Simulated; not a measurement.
A nudged elastic band was laid between two geometries of AlH5OSi (8 atoms, charge 0, multiplicity 1).

The calculation used an electronic-structure code, RKS PBE-D4/def2-SVP.

```json
{
  "movable images": "5",
  "climbing image": "yes",
  "spring": "5.0 eV/Å²",
  "optimiser": "quadratic models (default)",
  "start path": "through a guess of the saddle point",
  "force threshold": "0.05 eV/Å",
  "iteration limit": "60",
  "end points": "relaxed"
}
```

Image 0:

```xyz
8
Properties=species:S:1:pos:R:3
Al 0.592 0.059 -0.335
O 0.211 -0.170 1.320
Si -0.361 -0.476 2.850
H -1.632 -1.283 2.794
H 0.661 -1.248 3.641
H -0.645 0.822 3.560
H 2.097 0.433 -0.697
H -0.578 -0.117 -1.404
```

Image 6:

```xyz
8
Properties=species:S:1:pos:R:3
Al 0.394 -0.575 -0.816
O 0.673 0.480 0.829
Si -0.228 -0.421 2.107
H -1.730 -0.330 2.130
H 0.374 -1.687 2.657
H 0.175 0.617 3.170
H 1.138 1.302 1.081
H -0.451 -1.365 0.571
```

Task: What changes between the two ends?

Result: Bonds broken: Al1–H7. Bonds formed: O2–H7.

Task: What energy profile does the band end with?

Result: It converged. The highest image is number 3 of 0 to 6, 273.4 kJ/mol above the first end and 91.4 kJ/mol above the last; the last end lies 182.0 kJ/mol above the first. Neighbouring images differ by up to 2.7 eV, so the band resolves the path poorly. A vibrational analysis at the climbing image gives one clearly imaginary mode, 1298i cm⁻¹: a first-order saddle point. The orbitals stay closed-shell, which can raise the energy where a bond breaks towards radicals; this wasn't checked here.

```csv
image,path coordinate (Å),energy (kJ/mol),Al1–H7 (Å),O2–H7 (Å)
0,0.00,0.0,1.59,2.83
1,1.29,1.3,1.59,2.83
2,2.58,14.6,1.57,2.57
3,3.87,273.4,1.75,1.28
4,5.09,210.0,2.55,0.98
5,6.30,204.6,2.68,0.98
6,7.52,182.0,2.77,0.98
```

Task: What is the geometry of the highest image?

Result: 
```xyz
8
Properties=species:S:1:pos:R:3:forces:R:3
Al 0.638 -0.179 -0.767 0.00 0.00 0.00
O 0.401 -0.158 1.127 0.00 0.00 0.00
Si -0.237 -0.271 2.710 0.00 0.00 0.00
H -1.688 -0.652 2.613 0.00 0.00 0.00
H 0.518 -1.315 3.483 0.00 0.00 0.00
H -0.098 1.057 3.399 0.00 0.00 0.00
H 1.559 0.170 0.678 0.00 0.00 0.00
H -0.748 -0.634 -1.512 0.00 0.00 0.00
```

The run took 82 s on 2 threads of Intel(R) Xeon(R) 6975P-C (Granite Rapids), with other jobs on the host, peak memory 0.17 GiB.
